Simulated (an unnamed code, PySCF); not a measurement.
The same groups moved round the core (propene methyl). All species are isolated molecules in the gas phase. One relaxed conformer stands for each flexible species; it need not be the lowest. Strings in code marks are SMILES.

Quantity: electronic energy of isomers of C4H8 relative to `C=C(C)C`, in kcal/mol.

Level 1: frozen-core MP2/cc-pVTZ // PBE0-D3(BJ)/def2-TZVP (unnamed code)
Level 2: M06-2X/6-31G* // PBE0-D3(BJ)/def2-TZVP (PySCF)
Level 3: PBE/6-31G* // PBE0-D3(BJ)/def2-TZVP (PySCF)
Level 4: HF/6-31G* // PBE0-D3(BJ)/def2-TZVP (PySCF)

```
species                         level 2  level 3  level 4
------------------------------  -------  -------  -------
`C=CCC` (C–C–C–C torsion 120°)     4.07     4.20     2.83
`C/C=C/C`                          0.92     0.20     0.17
```

Task: What does level 1 give for each?

Result: 
- `C=CCC` (C–C–C–C torsion 120°): 3.91
- `C/C=C/C`: 1.36
